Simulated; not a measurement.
Write a Python script for the program's Python interface that makes a composite energy at a relaxed geometry of AlH4N, SMILES [NH2][AlH2]. Level of theory (for the species named): r2SCAN, def2-SVP basis, multiplicity 1.

| atom | x (Å) | y (Å) | z (Å) |
| --- | --- | --- | --- |
| N | -0.2053 | -1.1553 | -0.0852 |
| Al | -0.0833 | 0.7894 | -0.1257 |
| H | 0.6225 | -1.5004 | -0.4444 |
| H | -0.2838 | -1.3792 | 0.9003 |
| H | 0.1724 | 1.5433 | -1.5255 |
| H | -0.1804 | 1.6383 | 1.2343 |

`alh4n_composite.py`
```python
# -*- coding: utf-8 -*-
"""Relax AlH4N cheaply, then refine its energy."""

import warnings

import dft as az
import numpy as np

warnings.simplefilter("ignore", az.DeckWarning)

geometry_ang = [
    ("N", (-0.2053, -1.1553, -0.0852)),
    ("Al", (-0.0833, 0.7894, -0.1257)),
    ("H", (0.6225, -1.5004, -0.4444)),
    ("H", (-0.2838, -1.3792, 0.9003)),
    ("H", (0.1724, 1.5433, -1.5255)),
    ("H", (-0.1804, 1.6383, 1.2343)),
]
system = az.Crystal.molecule()
for symbol, xyz in geometry_ang:
    system = system.atom(symbol, xyz)

base = system.calculation()
base = base.basis(gaussian="def2-SVP")
base = base.functional("r2scan")
symbols = [site.symbol for site in system.cartesian_sites]
start = np.array([site.position_ang for site in system.cartesian_sites], dtype=float)
r = base.relax(force_tolerance=0.01).run(threads=1).report
end = np.array(r["positions_ang"])
print("final positions (A) and the move of each atom")
for symbol, xyz, old in zip(symbols, end, start):
    print(f"{symbol:2s} {xyz[0]:10.5f} {xyz[1]:10.5f} {xyz[2]:10.5f}   {np.linalg.norm(xyz - old):7.4f}")

minimum = az.Crystal.molecule()
for symbol, place in zip(symbols, end):
    minimum = minimum.atom(symbol, place.tolist())
at_minimum = minimum.calculation()
# MP2 extrapolated to the basis limit, plus the small-basis difference CCSD(T) - MP2
level = lambda method, basis: at_minimum.basis(gaussian=basis).correlation(method).run(threads=1).report
small, large, cluster = level("mp2", "cc-pVDZ"), level("mp2", "cc-pVTZ"), level("ccsd_t", "cc-pVDZ")
corr = lambda each: (each["free_energy_ev"] - each["reference_energy_ev"]) / 27.211386246
mp2_limit = (27 * corr(large) - 8 * corr(small)) / 19
pieces = {"HF / cc-pVTZ": large["reference_energy_ev"] / 27.211386246, "MP2 correlation, DZ-TZ limit": mp2_limit, "CCSD(T) - MP2 / cc-pVDZ": corr(cluster) - corr(small)}
for name, value in pieces.items():
    print(f"{name:32s} {value:14.6f} Ha")
print(f"{'sum':32s} {sum(pieces.values()):14.6f} Ha")
print("T1 diagnostic", round(cluster["correlation"]["coupled_cluster"]["t1_diagnostic"], 4))
```

```console
$ python alh4n_composite.py
final positions (A) and the move of each atom
N     0.05086   -0.94287    0.07793    0.3706
Al   -0.03217    0.82192   -0.08425    0.0734
H     0.28920   -1.59118   -0.66717    0.4110
H    -0.13289   -1.46338    0.93090    0.1755
H     0.28704    1.44752   -1.50711    0.1505
H    -0.41994    1.66408    1.20351    0.2429
HF / cc-pVTZ                        -298.752963 Ha
MP2 correlation, DZ-TZ limit          -0.332473 Ha
CCSD(T) - MP2 / cc-pVDZ               -0.034050 Ha
sum                                 -299.119485 Ha
T1 diagnostic 0.0147
```

Notes:
- Total energies depend on the basis set; only differences at equal settings carry meaning.
- The sum leaves out core correlation, relativity, the Hartree-Fock basis error and zero-point energy; a DZ-TZ extrapolation is rough.
- Inner cores stay frozen, so this is valence correlation.
- For Al to Cl the sets with a tight d function, cc-pV(X+d)Z, are usual.
- An extrapolation from small basis sets is rough.
- Finished in 17 s on 1 thread of Arm Neoverse V1, on a shared host, peak memory 0.22 GiB.
